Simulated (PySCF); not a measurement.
## C₂H₃N, SMILES `C=C[N]` (charge 0, multiplicity 3)

Calculation: PySCF with B3LYP-D3(BJ)/def2-TZVP.

```
Item                                                   Result
-----------------------------  ------------------------------
highest occupied spin orbital                        -7.00 eV
dipole moment                                          2.60 D
total energy                                     -132.7127 Ha
cost                           around 40 core-seconds (rough)
```

Bonded distances (Å): C1–C2 1.395, C1–H4 1.081, C1–H5 1.080, C2–N3 1.292, C2–H6 1.097. Angles (°): C2–C1–H4 120.4, C2–C1–H5 120.6, H4–C1–H5 119.0, C1–C2–N3 124.5, C1–C2–H6 118.6, N3–C2–H6 116.9.
Charge 0, spin multiplicity 3.
